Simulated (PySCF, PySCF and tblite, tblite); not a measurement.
**C3H5Cl: conformers and averaged spectra**

Aim: find the conformers of C3H5Cl (`C=CCCl`), weigh them, and average their properties.

Programs: PySCF 2.14.0 with density-fitted response routines of our own, and tblite 0.8.0. All values are computed, except where a source is named. Atoms count from 0 throughout.

## Step 1: The starting structure

9 atoms, charge 0, multiplicity 1; geometry from: MMFF94s geometry.

Bonds of the start (Å): C0–C1 1.35, C0–H4 1.08, C0–H5 1.08, C1–C2 1.49, C1–H6 1.09, C2–Cl3 1.77, C2–H7 1.10, C2–H8 1.09.

## Step 2: GFN2-xTB relaxation, conformer 1

Job settings and geometry (Å):

```
{"job": {"xc": "GFN2-xTB", "basis": "xTB", "kind": "relax"}, "charge": 0, "multiplicity": 1}
C      1.412100    -0.243700    -0.154800
C      0.274200     0.476400    -0.011500
C     -1.092500    -0.104200    -0.040400
Cl    -1.917100     0.201300     1.497400
H      2.374400     0.240200    -0.104200
H      1.380500    -1.315200    -0.317000
H      0.356200     1.548600     0.154600
H     -1.680700     0.385900    -0.827900
H     -1.093500    -1.183200    -0.221400
```

The run is started by

```console
OMP_NUM_THREADS=1 python ens_run.py task.json out
```

The driver reads the study from task.json and runs its stages one after another.

Output:

```text
step      E/eV     max force
  0    -366.83435    2.016
  1    -366.85763    1.670
  2    -366.88056    0.267
  3    -366.88308    0.106
  4    -366.88427    0.083
  5    -366.88466    0.067
  6    -366.88538    0.051
  7    -366.88556    0.039
  8    -366.88556    0.039
  9    -366.88563    0.034
 10    -366.88579    0.026
 11    -366.88584    0.028
 12    -366.88602    0.042
 13    -366.88612    0.033
 14    -366.88621    0.028
 15    -366.88629    0.026
 16    -366.88635    0.024
 17    -366.88639    0.017
 18    -366.88641    0.012
 19    -366.88643    0.010
 20    -366.88644    0.013
 21    -366.88646    0.021
 22    -366.88649    0.019
 23    -366.88650    0.011
 24    -366.88652    0.012
 25    -366.88654    0.015
 26    -366.88656    0.023
 27    -366.88659    0.023
 28    -366.88663    0.018
 29    -366.88666    0.026
 30    -366.88672    0.037
 31    -366.88679    0.039
 32    -366.88686    0.030
 33    -366.88691    0.021
 34    -366.88696    0.024
 35    -366.88700    0.028
 36    -366.88705    0.025
 37    -366.88708    0.012
 38    -366.88709    0.008
 39    -366.88710    0.008
 40    -366.88710    0.010
 41    -366.88711    0.011
 42    -366.88712    0.007
 43    -366.88713    0.007
 44    -366.88713    0.007
 45    -366.88714    0.006
 46    -366.88714    0.007
 47    -366.88715    0.005
 48    -366.88715    0.004
```

Relaxing gained 0.053 eV and moved the atoms by 0.05 Å on average (rms).

GFN2-xTB relaxation, conformer 2:

Job settings and geometry (Å):

```
{"job": {"xc": "GFN2-xTB", "basis": "xTB", "kind": "relax"}, "charge": 0, "multiplicity": 1}
C      1.367400    -0.371000    -0.177900
C      0.331100     0.356800     0.295200
C     -1.125400     0.186300     0.055600
Cl    -1.564300    -1.134500    -1.043800
H      2.380600    -0.130100     0.106200
H      1.213900    -1.207900    -0.853800
H      0.581500     1.178500     0.971500
H     -1.643800     0.020600     1.005900
H     -1.527600     1.107300    -0.384100
```

Output:

```text
step      E/eV     max force
  0    -366.79528    2.064
  1    -366.81727    1.587
  2    -366.83838    0.275
  3    -366.84115    0.133
  4    -366.84377    0.129
  5    -366.84507    0.123
  6    -366.84763    0.116
  7    -366.84897    0.112
  8    -366.85022    0.109
  9    -366.85125    0.106
 10    -366.85227    0.085
 11    -366.85311    0.084
 12    -366.85378    0.078
 13    -366.85425    0.055
 14    -366.85452    0.045
 15    -366.85465    0.030
 16    -366.85465    0.030
 17    -366.85470    0.025
 18    -366.85477    0.032
 19    -366.85479    0.023
 20    -366.85480    0.016
 21    -366.85482    0.005
 22    -366.85482    0.005
 23    -366.85483    0.005
 24    -366.85483    0.003
```

Relaxing gained 0.060 eV and moved the atoms by 0.05 Å on average (rms).

## Step 3: DFT optimisation, start 1: PBE0-D3(BJ)/def2-SVP

Job settings and geometry (Å):

```
{"job": {"kind": "geom", "xc": "PBE0", "basis": "def2-SVP", "d3": "d3bj", "grid": 1, "maxiter": 40}, "charge": 0, "multiplicity": 1}
C      1.391663    -0.238536    -0.130698
C      0.290281     0.483637    -0.035118
C     -1.080027    -0.092278    -0.072645
Cl    -1.874737     0.146048     1.524305
H      2.368870     0.210412    -0.095180
H      1.359311    -1.308361    -0.256402
H      0.338768     1.555058     0.101986
H     -1.713463     0.415155    -0.800699
H     -1.067104    -1.165140    -0.260726
```

Output:

```text
step      E/eV     max force
  0    -15700.34552   0.6765
  1    -15700.37389   0.2002
  2    -15700.37301   0.1377
  3    -15700.37557   0.0238
```

Wall time 8.3 s (1 thread of Arm Neoverse V1, shared host); peak memory 0.34 GiB.

Gain 0.030 eV; displacement 0.06 Å root mean square.

## Step 4: DFT optimisation, start 2: PBE0-D3(BJ)/def2-SVP

Job settings and geometry (Å):

```
{"job": {"kind": "geom", "xc": "PBE0", "basis": "def2-SVP", "d3": "d3bj", "grid": 1, "maxiter": 40}, "charge": 0, "multiplicity": 1}
C      1.333239    -0.363186    -0.174921
C      0.355310     0.370186     0.318324
C     -1.105323     0.199836     0.059737
Cl    -1.573363    -1.475018    -0.328120
H      2.362266    -0.165385     0.068305
H      1.144517    -1.188295    -0.839971
H      0.563638     1.196898     0.986412
H     -1.683873     0.491693     0.939603
H     -1.415926     0.816747    -0.786996
```

Output:

```text
step      E/eV     max force
  0    -15700.30504   0.7111
  1    -15700.36105   0.2441
  2    -15700.36346   0.5705
  3    -15700.37727   0.3883
  4    -15700.38256   0.1125
  5    -15700.38458   0.1411
  6    -15700.38538   0.0441
  7    -15700.38555   0.0150
```

Run time: 16 s. Hardware: 1 thread of Arm Neoverse V1, shared host; peak memory 0.34 GiB.

The energy fell by 0.081 eV, and the atoms moved 0.25 Å (root mean square).

## Step 5: Shieldings, conformer 1: PBE0/pcSseg-1

Job settings and geometry (Å):

```
{"job": {"xc": "PBE0", "basis": "pcSseg-1", "kind": "nmr", "pop": true}, "charge": 0, "multiplicity": 1}
C      1.403127    -0.239538    -0.155746
C      0.291199     0.478801    -0.000192
C     -1.081153    -0.093996    -0.045489
Cl    -1.956019     0.196988     1.497752
H      2.390779     0.227847    -0.133100
H      1.367332    -1.322249    -0.312201
H      0.352791     1.559803     0.167633
H     -1.689961     0.377238    -0.830204
H     -1.064533    -1.178899    -0.213630
```

Output:

```text
coarse grid: 7984 points
cycle   1  E = -577.1242058343  dE =  2.609e-01  |g| = 2.754e-01  |ddm| = 2.542e+00
cycle   2  E = -577.1259164724  dE = -1.711e-03  |g| = 2.825e-01  |ddm| = 5.396e-01
cycle   3  E = -577.1451904157  dE = -1.927e-02  |g| = 5.093e-02  |ddm| = 2.663e-01
cycle   4  E = -577.1456920783  dE = -5.017e-04  |g| = 2.692e-02  |ddm| = 5.935e-02
cycle   5  E = -577.1458678593  dE = -1.758e-04  |g| = 6.127e-03  |ddm| = 2.206e-02
cycle   6  E = -577.1458763997  dE = -8.540e-06  |g| = 1.406e-03  |ddm| = 5.249e-03
final grid: 72232 points
cycle   7  E = -577.1691934394  dE = -2.034e-05  |g| = 5.695e-03  |ddm| = 1.552e-02
cycle   8  E = -577.1691903508  dE =  3.089e-06  |g| = 6.441e-03  |ddm| = 9.205e-03
cycle   9  E = -577.1692007353  dE = -1.038e-05  |g| = 1.421e-03  |ddm| = 5.643e-03
cycle  10  E = -577.1692012040  dE = -4.687e-07  |g| = 2.786e-04  |ddm| = 1.231e-03
cycle  11  E = -577.1692012231  dE = -1.907e-08  |g| = 5.525e-05  |ddm| = 2.536e-04
cycle  12  E = -577.1692012238  dE = -7.205e-10  |g| = 1.739e-05  |ddm| = 7.388e-05
converged SCF energy = -577.1692012238

GIAO shielding tensors (ppm)
atom      isotropic    diamagn.    paramagn.     s11        s22        s33       span
  0 C       58.166     254.388    -196.222    -54.481     73.328    155.649    210.130
  1 C       40.055     255.584    -215.529    -82.778     51.465    151.477    234.255
  2 C      132.992     245.559    -112.567    108.785    135.608    154.582     45.797
  3 Cl     828.869    1145.692    -316.823    641.127    759.245   1086.237    445.110
  4 H       25.832      29.064      -3.232     23.146     24.889     29.462      6.315
  5 H       25.744      30.403      -4.659     22.292     25.274     29.665      7.373
  6 H       25.194      30.405      -5.211     22.720     24.563     28.298      5.578
  7 H       27.201      28.237      -1.036     21.985     26.466     33.151     11.165
  8 H       27.612      29.278      -1.666     22.713     26.754     33.369     10.656
```

Wall time 5.3 s (1 thread of Arm Neoverse V1, shared host); peak memory 0.45 GiB.

In short: HOMO -7.95 eV, LUMO -0.44 eV; dipole 2.10 D.

## Step 6: Single-point energy, conformer 1: PBE0/def2-TZVP

Changed since step 5:

```diff
@@ -1,2 +1,2 @@
-{"job": {"xc": "PBE0", "basis": "pcSseg-1", "kind": "nmr", "pop": true}, "charge": 0, "multiplicity": 1}
+{"job": {"xc": "PBE0", "basis": "def2-TZVP", "kind": "sp"}, "charge": 0, "multiplicity": 1}
 C      1.403127    -0.239538    -0.155746
```

Output:

```text
coarse grid: 7984 points
cycle   1  E = -577.2435087474  dE =  2.521e-01  |g| = 2.910e-01  |ddm| = 2.117e+00
cycle   2  E = -577.2451918646  dE = -1.683e-03  |g| = 2.937e-01  |ddm| = 5.217e-01
cycle   3  E = -577.2661283970  dE = -2.094e-02  |g| = 5.036e-02  |ddm| = 2.578e-01
cycle   4  E = -577.2665008670  dE = -3.725e-04  |g| = 3.320e-02  |ddm| = 5.291e-02
cycle   5  E = -577.2667718252  dE = -2.710e-04  |g| = 6.352e-03  |ddm| = 2.258e-02
cycle   6  E = -577.2667809054  dE = -9.080e-06  |g| = 1.658e-03  |ddm| = 5.393e-03
final grid: 72232 points
cycle   7  E = -577.2603057867  dE = -3.588e-05  |g| = 5.906e-03  |ddm| = 4.107e-02
cycle   8  E = -577.2603024840  dE =  3.303e-06  |g| = 6.695e-03  |ddm| = 9.185e-03
cycle   9  E = -577.2603135471  dE = -1.106e-05  |g| = 1.492e-03  |ddm| = 5.124e-03
cycle  10  E = -577.2603140642  dE = -5.171e-07  |g| = 2.819e-04  |ddm| = 1.048e-03
cycle  11  E = -577.2603140833  dE = -1.911e-08  |g| = 7.852e-05  |ddm| = 2.402e-04
cycle  12  E = -577.2603140847  dE = -1.433e-09  |g| = 1.943e-05  |ddm| = 8.307e-05
cycle  13  E = -577.2603140848  dE = -8.515e-11  |g| = 5.278e-06  |ddm| = 1.740e-05
converged SCF energy = -577.2603140848
```

It took 4 s on 1 thread of Arm Neoverse V1, shared host; peak memory 0.65 GiB.

In short: HOMO -7.90 eV, LUMO -0.46 eV; dipole 1.93 D.

## Step 7: Shieldings, conformer 2: PBE0/pcSseg-1

Job settings and geometry (Å):

```
{"job": {"xc": "PBE0", "basis": "pcSseg-1", "kind": "nmr", "pop": false}, "charge": 0, "multiplicity": 1}
C      1.339051    -0.414881    -0.102706
C      0.357314     0.415760     0.239760
C     -1.109506     0.190069     0.073966
Cl    -1.542501    -1.376551    -0.655992
H      2.384622    -0.146803     0.064064
H      1.122615    -1.384426    -0.558331
H      0.597581     1.384571     0.696086
H     -1.619274     0.242049     1.048763
H     -1.549417     0.973688    -0.563236
```

Output:

```text
coarse grid: 7984 points
cycle   1  E = -577.1202493138  dE =  2.812e-01  |g| = 2.944e-01  |ddm| = 2.576e+00
cycle   2  E = -577.1151758206  dE =  5.073e-03  |g| = 3.386e-01  |ddm| = 6.204e-01
cycle   3  E = -577.1439037015  dE = -2.873e-02  |g| = 7.016e-02  |ddm| = 3.443e-01
cycle   4  E = -577.1450171416  dE = -1.113e-03  |g| = 2.681e-02  |ddm| = 7.191e-02
cycle   5  E = -577.1451928087  dE = -1.757e-04  |g| = 5.028e-03  |ddm| = 2.267e-02
cycle   6  E = -577.1451985308  dE = -5.722e-06  |g| = 1.344e-03  |ddm| = 5.009e-03
final grid: 72232 points
cycle   7  E = -577.1684791802  dE = -1.867e-05  |g| = 5.302e-03  |ddm| = 1.542e-02
cycle   8  E = -577.1684780218  dE =  1.158e-06  |g| = 5.449e-03  |ddm| = 8.316e-03
cycle   9  E = -577.1684855010  dE = -7.479e-06  |g| = 1.103e-03  |ddm| = 4.872e-03
cycle  10  E = -577.1684857688  dE = -2.678e-07  |g| = 3.007e-04  |ddm| = 1.125e-03
cycle  11  E = -577.1684857920  dE = -2.313e-08  |g| = 4.102e-05  |ddm| = 2.569e-04
cycle  12  E = -577.1684857923  dE = -3.745e-10  |g| = 1.586e-05  |ddm| = 5.597e-05
converged SCF energy = -577.1684857923

GIAO shielding tensors (ppm)
atom      isotropic    diamagn.    paramagn.     s11        s22        s33       span
  0 C       60.433     253.931    -193.497    -57.015     66.032    172.284    229.300
  1 C       44.388     256.212    -211.824    -73.580     56.249    150.496    224.076
  2 C      133.206     245.645    -112.440    107.691    131.434    160.492     52.800
  3 Cl     903.152    1146.641    -243.489    802.494    838.756   1068.205    265.711
  4 H       25.628      28.972      -3.344     23.149     24.915     28.821      5.672
  5 H       25.255      30.006      -4.750     22.151     23.252     30.363      8.212
  6 H       25.264      30.567      -5.303     23.328     25.347     27.116      3.788
  7 H       27.237      28.084      -0.847     21.285     26.408     34.019     12.734
  8 H       27.227      28.125      -0.897     21.288     26.392     34.002     12.714
```

It took 4 s on 1 thread of Arm Neoverse V1, shared host; peak memory 0.47 GiB.

In short: HOMO -7.77 eV, LUMO 0.13 eV; dipole 1.95 D.

## Step 8: Single-point energy, conformer 2: PBE0/def2-TZVP

Changed since step 7:

```diff
@@ -1,2 +1,2 @@
-{"job": {"xc": "PBE0", "basis": "pcSseg-1", "kind": "nmr", "pop": false}, "charge": 0, "multiplicity": 1}
+{"job": {"xc": "PBE0", "basis": "def2-TZVP", "kind": "sp"}, "charge": 0, "multiplicity": 1}
 C      1.339051    -0.414881    -0.102706
```

Output:

```text
coarse grid: 7984 points
cycle   1  E = -577.2396431011  dE =  2.726e-01  |g| = 3.108e-01  |ddm| = 2.129e+00
cycle   2  E = -577.2340927669  dE =  5.550e-03  |g| = 3.513e-01  |ddm| = 5.988e-01
cycle   3  E = -577.2650538374  dE = -3.096e-02  |g| = 7.109e-02  |ddm| = 3.147e-01
cycle   4  E = -577.2660526193  dE = -9.988e-04  |g| = 3.546e-02  |ddm| = 6.478e-02
cycle   5  E = -577.2663626376  dE = -3.100e-04  |g| = 5.273e-03  |ddm| = 2.300e-02
cycle   6  E = -577.2663690394  dE = -6.402e-06  |g| = 1.382e-03  |ddm| = 5.188e-03
final grid: 72232 points
cycle   7  E = -577.2595124159  dE = -3.139e-05  |g| = 5.634e-03  |ddm| = 3.554e-02
cycle   8  E = -577.2595105980  dE =  1.818e-06  |g| = 5.988e-03  |ddm| = 7.863e-03
cycle   9  E = -577.2595196224  dE = -9.024e-06  |g| = 1.100e-03  |ddm| = 4.302e-03
cycle  10  E = -577.2595198830  dE = -2.605e-07  |g| = 3.160e-04  |ddm| = 9.225e-04
cycle  11  E = -577.2595199078  dE = -2.481e-08  |g| = 6.990e-05  |ddm| = 2.408e-04
cycle  12  E = -577.2595199089  dE = -1.113e-09  |g| = 1.954e-05  |ddm| = 6.646e-05
cycle  13  E = -577.2595199090  dE = -8.731e-11  |g| = 3.883e-06  |ddm| = 1.468e-05
converged SCF energy = -577.2595199090
```

Run time: 4 s. Hardware: 1 thread of Arm Neoverse V1, shared host; peak memory 0.63 GiB.

This run: HOMO -7.72 eV, LUMO 0.08 eV; dipole 1.85 D.

## Step 9: Averages: properties at PBE0/pcSseg-1

Job settings and geometry (Å):

```
{"job": {"study": "conf", "smiles": "C=CCCl", "search": {"seed": 9361, "n_embed": 90, "ff_keep": 14, "window": 4.0, "nmax": 5, "temps": [250, 273.15, 298.15, 323.15, 373.15], "t_ref": 298.15, "order": 0.001, "geom": true}, "level": {"nmr": {"xc": "PBE0", "basis": "pcSseg-1"}, "sp": {"xc": "PBE0", "basis": "def2-TZVP"}}, "kind": "conf"}, "charge": 0, "multiplicity": 1}
C      1.403127    -0.239538    -0.155746
C      0.291199     0.478801    -0.000192
C     -1.081153    -0.093996    -0.045489
Cl    -1.956019     0.196988     1.497752
H      2.390779     0.227847    -0.133100
H      1.367332    -1.322249    -0.312201
H      0.352791     1.559803     0.167633
H     -1.689961     0.377238    -0.830204
H     -1.064533    -1.178899    -0.213630
```

Output:

```text
conformer  sym    E(xTB)   E(DFT)   G(298.15 K)  weight  dipole/D
    1     C1      0.000    0.000    0.000   0.7389    1.933
    2     Cs      0.732    0.385    0.616   0.2611    1.849

mean shielding (ppm) by class
class atoms           250 K   273.15 K   298.15 K   323.15 K   373.15 K
  0 C  0             58.722      58.74     58.758     58.773     58.798
  1 C  1             41.118     41.153     41.186     41.215     41.263
  2 C  2            133.044    133.046    133.048    133.049    133.051
  3 Cl 3            847.093    847.697    848.263    848.758    849.586
  4 H  4             25.782      25.78     25.779     25.778     25.775
  5 H  5             25.624      25.62     25.616     25.613     25.608
  6 H  6             25.211     25.211     25.212     25.212     25.213
  7 H  7,8           27.364     27.362     27.361      27.36     27.358
```

It took 18 s on 1 thread of Arm Neoverse V1, shared host. This counts the runs that the step sums up.

The search (ETKDG and KDG, MMFF94s, GFN2-xTB) embedded 90 structures, kept 2 distinct ones after the force field and 2 after xTB; 2 were carried on (window 4.0 kcal/mol at the search's own energies). Energies: PBE0/def2-TZVP with D3(BJ).

Conformer by conformer (298 K):

| no. | group | mirror pair | ΔE xTB | ΔE DFT | ΔG | weight (%) | μ (D) | C0–C1–C2–Cl3 (°) | A, B, C (GHz) |
| --- | --- | --- | --- | --- | --- | --- | --- | --- | --- |
| 1 | C1 | yes | 0.00 | 0.00 | 0.00 | 73.9 | 1.93 | 120 | 21.85, 2.79, 2.70 |
| 2 | Cs | no | 0.73 | 0.39 | 0.62 | 26.1 | 1.85 | 0 | 13.66, 3.81, 3.04 |

Energies in kcal/mol. ΔG holds xTB vibrations and rotation, symmetry numbers and mirror pairs.

Weights (%) by temperature:

| no. | 250 K | 273 K | 298 K | 323 K | 373 K |
| --- | --- | --- | --- | --- | --- |
| 1 | 75.5 | 74.7 | 73.9 | 73.2 | 72.1 |
| 2 | 24.5 | 25.3 | 26.1 | 26.8 | 27.9 |

Other ways of weighting, at the same temperature:

```csv
scheme,1,2,mean μ (D)
DFT free energy,74,26,1.91
"DFT energy, symmetry counted",79,21,1.92
DFT energy alone,66,34,1.90
"xTB energy, symmetry counted",87,13,1.92
xTB free energy,84,16,1.92
lowest conformer only,100,0,1.93
equal weights,50,50,1.89
```

Shifts against references run at the same level (13C TMS 184.4, 35Cl HCl 943, 1H TMS 31.27 ppm of shielding), by class of atoms, at 298 K:

```csv
atoms,environment,no. 1,no. 2,average
C1,alkene CH,144.4,140.0,143.2
C0,terminal =CH2 carbon,126.2,124.0,125.6
C2,allylic sp3 CH2 bonded to Cl,51.4,51.2,51.4
H6,hydrogen on an alkene CH,6.07,6.00,6.05
H5,hydrogen on a terminal =CH2 carbon,5.52,6.01,5.65
H4,hydrogen on a terminal =CH2 carbon,5.43,5.64,5.49
"H7, H8",hydrogen on an allylic sp3 CH2 bonded to Cl,3.86,4.04,3.91
Cl3,chlorine bonded to C,114,40,95
```

Effective distances for nuclear Overhauser effects, ⟨r⁻⁶⟩^(−1/6) over all pairs of two classes (Å): H4···H5 1.87; H4···H6 2.45; H6···H7 2.67; H5···H7 2.80; H5···H6 3.09; H4···H7 3.95.

## Step 10: Shieldings, conformer 1: PBE0/pcSseg-1 in cyclohexane

Job settings and geometry (Å):

```
{"job": {"xc": "PBE0", "basis": "pcSseg-1", "solvent": "cyclohexane", "kind": "nmr", "pop": false}, "charge": 0, "multiplicity": 1}
C      1.403127    -0.239538    -0.155746
C      0.291199     0.478801    -0.000192
C     -1.081153    -0.093996    -0.045489
Cl    -1.956019     0.196988     1.497752
H      2.390779     0.227847    -0.133100
H      1.367332    -1.322249    -0.312201
H      0.352791     1.559803     0.167633
H     -1.689961     0.377238    -0.830204
H     -1.064533    -1.178899    -0.213630
```

Output:

```text
coarse grid: 7984 points
cycle   1  E = -577.1275223720  dE =  2.577e-01  |g| = 2.706e-01  |ddm| = 2.541e+00
cycle   2  E = -577.1296389697  dE = -2.117e-03  |g| = 2.725e-01  |ddm| = 5.033e-01
cycle   3  E = -577.1474857015  dE = -1.785e-02  |g| = 4.783e-02  |ddm| = 2.438e-01
cycle   4  E = -577.1479267583  dE = -4.411e-04  |g| = 2.514e-02  |ddm| = 5.373e-02
cycle   5  E = -577.1480796985  dE = -1.529e-04  |g| = 5.451e-03  |ddm| = 1.991e-02
cycle   6  E = -577.1480864466  dE = -6.748e-06  |g| = 1.272e-03  |ddm| = 4.795e-03
final grid: 72232 points
cycle   7  E = -577.1713915448  dE = -2.044e-05  |g| = 5.702e-03  |ddm| = 1.546e-02
cycle   8  E = -577.1713891684  dE =  2.376e-06  |g| = 6.240e-03  |ddm| = 9.030e-03
cycle   9  E = -577.1713990540  dE = -9.886e-06  |g| = 1.252e-03  |ddm| = 5.322e-03
cycle  10  E = -577.1713994060  dE = -3.521e-07  |g| = 2.732e-04  |ddm| = 1.073e-03
cycle  11  E = -577.1713994243  dE = -1.825e-08  |g| = 5.150e-05  |ddm| = 2.296e-04
cycle  12  E = -577.1713994249  dE = -5.963e-10  |g| = 1.611e-05  |ddm| = 6.369e-05
converged SCF energy = -577.1713994249

GIAO shielding tensors (ppm)
atom      isotropic    diamagn.    paramagn.     s11        s22        s33       span
  0 C       57.336     254.469    -197.133    -55.592     71.228    156.372    211.964
  1 C       40.153     255.638    -215.485    -82.600     51.252    151.806    234.406
  2 C      132.726     245.770    -113.044    107.950    135.013    155.216     47.266
  3 Cl     839.035    1145.868    -306.833    654.623    772.511   1089.972    435.348
  4 H       25.728      28.990      -3.262     23.049     24.805     29.329      6.280
  5 H       25.637      30.291      -4.653     22.190     25.159     29.563      7.373
  6 H       25.135      30.357      -5.221     22.661     24.503     28.243      5.583
  7 H       27.085      28.121      -1.036     21.869     26.315     33.071     11.202
  8 H       27.481      29.148      -1.667     22.563     26.602     33.280     10.717
```

Run time: 4.3 s. Hardware: 1 thread of Arm Neoverse V1, shared host; peak memory 0.48 GiB.

In short: HOMO -7.89 eV, LUMO -0.37 eV; dipole 2.33 D.

## Step 11: Single-point energy, conformer 1: PBE0/def2-TZVP in cyclohexane

Changed since step 10:

```diff
@@ -1,2 +1,2 @@
-{"job": {"xc": "PBE0", "basis": "pcSseg-1", "solvent": "cyclohexane", "kind": "nmr", "pop": false}, "charge": 0, "multiplicity": 1}
+{"job": {"xc": "PBE0", "basis": "def2-TZVP", "solvent": "cyclohexane", "kind": "sp"}, "charge": 0, "multiplicity": 1}
 C      1.403127    -0.239538    -0.155746
```

Output:

```text
coarse grid: 7984 points
cycle   1  E = -577.2468256659  dE =  2.489e-01  |g| = 2.863e-01  |ddm| = 2.116e+00
cycle   2  E = -577.2490441421  dE = -2.218e-03  |g| = 2.831e-01  |ddm| = 4.698e-01
cycle   3  E = -577.2683873144  dE = -1.934e-02  |g| = 4.709e-02  |ddm| = 2.249e-01
cycle   4  E = -577.2687156671  dE = -3.284e-04  |g| = 3.088e-02  |ddm| = 4.821e-02
cycle   5  E = -577.2689482880  dE = -2.326e-04  |g| = 5.598e-03  |ddm| = 2.018e-02
cycle   6  E = -577.2689553202  dE = -7.032e-06  |g| = 1.519e-03  |ddm| = 4.777e-03
final grid: 72232 points
cycle   7  E = -577.2624658388  dE = -3.595e-05  |g| = 5.921e-03  |ddm| = 4.105e-02
cycle   8  E = -577.2624632120  dE =  2.627e-06  |g| = 6.513e-03  |ddm| = 8.676e-03
cycle   9  E = -577.2624738449  dE = -1.063e-05  |g| = 1.306e-03  |ddm| = 4.716e-03
cycle  10  E = -577.2624742291  dE = -3.842e-07  |g| = 2.784e-04  |ddm| = 9.146e-04
cycle  11  E = -577.2624742476  dE = -1.853e-08  |g| = 7.535e-05  |ddm| = 2.179e-04
cycle  12  E = -577.2624742489  dE = -1.267e-09  |g| = 1.831e-05  |ddm| = 7.512e-05
cycle  13  E = -577.2624742489  dE = -7.458e-11  |g| = 4.557e-06  |ddm| = 1.506e-05
converged SCF energy = -577.2624742489
```

Run time: 4.3 s. Hardware: 1 thread of Arm Neoverse V1, shared host; peak memory 0.64 GiB.

This run: HOMO -7.83 eV, LUMO -0.39 eV; dipole 2.17 D.

(Part 1 of 3 ends here.)
